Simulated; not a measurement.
`CCCCS`, charge 0, multiplicity 1.

(1) Give a relaxed structure at PBE0-D4/def2-TZVP. (An estimate is asked.)

Answers

(1) Computed: 
Z-matrix (Å, degrees):
```
C
C 1 1.519
H 1 1.093 2 111.1
H 1 1.093 2 111.1 3 -119.6
H 1 1.092 2 111.5 3 120.2
C 2 1.521 1 112.7 3 59.7
H 2 1.096 1 109.7 3 -178.3
H 2 1.096 1 109.6 3 -62.2
C 6 1.516 2 112.6 1 179.6
H 6 1.095 2 110.1 1 -58.3
H 6 1.096 2 109.5 1 58.0
S 9 1.811 6 114.4 2 177.5
H 9 1.094 6 110.5 2 60.2
H 9 1.093 6 111.2 2 -58.3
H 12 1.343 9 96.7 6 62.1
```
This is one stationary point; other conformers may exist.

Wall time of a run on this molecule: PBE0-D4/def2-TZVP vibrational analysis, 4.7 min. It ran on 4 threads of Arm Neoverse V1. Shared host; development build.
